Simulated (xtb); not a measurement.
xtb input:

```bash
xtb mol.xyz --gfn 1 --sp --chrg -1 --uhf 0
```
mol.xyz:
```
11

C     -0.01757571     0.09245593     1.57136089
C     -0.00253030     0.02041354     0.22468106
H     -0.01957867    -0.94890930     1.97860204
C      0.00393210     1.27502722    -0.63260020
H     -0.00533690     2.15164792     0.01652705
H      0.89047130     1.33342414    -1.28748007
H     -0.86819721     1.32921117    -1.30690294
C      0.00994611    -1.24288159    -0.63099270
H      0.00510366    -2.13392940     0.00074878
H     -0.86054684    -1.30287082    -1.30779127
H      0.89545144    -1.29866425    -1.28839789
```

### Question
Which total energy does the run end on?

### Answer
-12.33364 Eh (GFN1-xTB).

It need not be the lowest isomer of its formula. Whether it binds its extra electron was not tested at this geometry.
